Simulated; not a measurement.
Relaxation path of [C2H3]+ (multiplicity 3). Method: B3LYP (VWN5)/def2-TZVP, unrestricted as run.

```xyz
5

C      0.8172    -0.0998     0.0064
C     -0.4465     0.0414     0.0137
H      1.8397    -0.2372     0.0648
H     -1.0036     0.9998    -0.0162
H     -1.2067    -0.7041    -0.0687
```
Charge +1, spin multiplicity 3.

Energy above the end point at the optimiser's evaluations (trial steps that it rejected included):

```
evaluation | kcal/mol
        1 | ############################## 14.89
        2 | ######################## 11.89
        3 | ###### 2.82
        4 | # 0.62
        5 | # 0.62
        6 | # 0.36
        7 | # 0.27
        8 |  0.00
        9 |  0.04
       10 |  0.00
       11 |  0.00
```

Distances along the way (Å):

```tsv
evaluation	C1–C2	C1–H3	C2–H5
1	1.27	1.03	1.07
3	1.38	1.09	1.08
5	1.39	1.07	1.10
7	1.39	1.09	1.08
9	1.39	1.09	1.10
11	1.39	1.09	1.09
```

Outcome: the intended bonds are there; minimum (Cs). At this level the state lies 43.1 kcal/mol above the end found at multiplicity 1. <S²> = 2.00.
